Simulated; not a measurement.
The input, for the program:

```yaml
crystal:
  periodic: [false, false, false]
  atoms:
    - {symbol: Si, position_ang: [0.000000, 0.000000, 0.644990]}
    - {symbol: C, position_ang: [0.000000, 0.000000, -1.205010]}
    - {symbol: H, position_ang: [0.000000, -0.909276, -1.806578]}
    - {symbol: H, position_ang: [0.000000, 0.909276, -1.806578]}
basis:
  gaussian: {orbitals: cc-pVDZ}
correlation: {method: fic_mrcisd_q, electrons: outside_noble_gas, active_space: {window: {electrons: 2, orbitals: 2}}}
```

```sh
$ dft run in.yaml --threads 1 --pin off --events-out ev --progress --plain --max-ram 2816MiB --backend cpu
```

Log:

```
404 factors; integrals over basis functions are off by at most 1.2e-3 eV
mean field evaluation 1: about -8918.4264 eV, gradient 3.0e1 eV
mean field evaluation 2: about -8918.4282 eV, gradient 3.0e1 eV
mean field evaluation 4: about -8921.5942 eV, gradient 2.6e0 eV
mean field evaluation 8: about -8921.6657 eV, gradient 1.4e-1 eV
mean field -8921.66594925 eV, -327.8651763126 hartree, gradient 1.4e-6 eV, S^2 0.000000; 0 other end points of the search recorded, 0 dependent functions left out; unrestricted orbitals would lower it
reference -8921.66594925 eV, -327.8651763126 hartree; 11, 11 occupied and 31, 31 virtual orbitals, 404 factors
state -8922.50556630 eV, -327.8960316700 hartree
contracted CI cycle   1: correlation 0.00000000 eV, 0.0000000000 hartree, residual 1.92e1 eV
contracted CI cycle   2: correlation -5.42088716 eV, -0.1992139287 hartree, residual 3.17e0 eV
contracted CI cycle   3: correlation -5.60221603 eV, -0.2058776417 hartree, residual 8.73e-1 eV
contracted CI cycle   4: correlation -5.61754125 eV, -0.2064408331 hartree, residual 2.54e-1 eV
contracted CI cycle   5: correlation -5.61891787 eV, -0.2064914232 hartree, residual 7.20e-2 eV
contracted CI cycle   6: correlation -5.61902808 eV, -0.2064954732 hartree, residual 2.16e-2 eV
contracted CI cycle   7: correlation -5.61903919 eV, -0.2064958816 hartree, residual 7.90e-3 eV
contracted CI cycle   8: correlation -5.61904070 eV, -0.2064959369 hartree, residual 2.93e-3 eV
contracted CI cycle   9: correlation -5.61904088 eV, -0.2064959434 hartree, residual 9.27e-4 eV
state -8922.50556630 eV, -327.8960316700 hartree; corrected -8928.74449699 eV, -328.1253081441 hartree
Total energy: -8928.74449699 eV, -328.1253081441 hartree
```

Natural occupations: 1.8449 0.1551.

For the same geometry and basis RCCSDTQ lies 89.1 meV lower.

Ran on 1 thread of AMD EPYC 7R13, shared host: 0.64 s wall, 0.14 GiB peak host memory.
